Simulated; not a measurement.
**SiC− (doublet): trial inputs and their diagnosis**

2 inputs are run for SiC− (doublet) as typed; the log has to tell whether the result can be used and what must change.

Method: the settings change from run to run; program: unnamed code, Gaussian basis.

13 further runs of the same task are left out: 8 that didn't finish, 5 set aside as unsound or not needed. Runs told in other sessions of the task aren't counted.

### 1 The system

The geometry is a PBE0/def2-TZVPD stationary point (not a proven minimum) of the parent state, kept for this charge and spin.

2 atoms, charge -1, spin multiplicity 2.

Atoms are counted from 1 here; the program's logs count them from 0.

Bond lengths: Si1–C2 1.818 Å.

### 2 Attempt 1

in.yaml

```yaml
crystal:
  periodic: [false, false, false]
  atoms:
    - {symbol: Si, position_ang: [0.000000, 0.000000, 0.000000]}
    - {symbol: C, position_ang: [0.000000, 0.000000, 1.817700]}
basis:
  gaussian: {orbitals: aug-cc-pVDZ}
total_charge: -1
magnetization: {spin_polarized: false, initial_magnetization: 1}
correlation: {method: sc_nevpt2, electrons: all, active_space: {window: {electrons: 3, orbitals: 3}, states: [{multiplicity: 2, weights: [1, 1]}], root: 5}}
```

Launch:

```console
$ dft run in.yaml --threads 1 --pin off --events-out ev --progress --plain --max-ram 2393MiB
```

The log of the run:

```text
Error: the active space averages no state 5, counted from zero
```

Wall time 0.03 s (1 thread of Arm Neoverse V2, shared host).

Diagnosis: The run was refused. The root asked for lies beyond the states averaged. Fix: average more states or name a lower root.

### 3 Attempt 2

in.yaml

```yaml
crystal:
  periodic: [false, false, false]
  atoms:
    - {symbol: Si, position_ang: [0.000000, 0.000000, 0.000000]}
    - {symbol: C, position_ang: [0.000000, 0.000000, 1.817700]}
basis:
  gaussian: {orbitals: "6-31++G**"}
total_charge: -1
magnetization: {spin_polarized: false, initial_magnetization: 1}
correlation: {active_space: {window: {electrons: 3, orbitals: 3}, states: [{multiplicity: 2, weights: []}]}}
scf: {lower_state_search: off}
```

Launched as before.

The log of the run:

```text
Error: set 0 has no weights, but each of its states needs one positive weight
```

It took 0.03 s on 1 thread of Arm Neoverse V2, shared host.

What is wrong: The run was refused. The list of states asked for (weights, spin or count) can't be met. Cure: mend what the message names.

### 4 How the runs ended

```csv
attempt,level,ended,cause,time
1,"NEVPT2(3,3)/aug-cc-pVDZ",refused,the root asked for lies beyond the states averaged,0.03 s
2,"CASSCF(3,3)/6-31++G**",refused,"the list of states asked for (weights, spin or count) can't be met",0.03 s
```

2 refused.
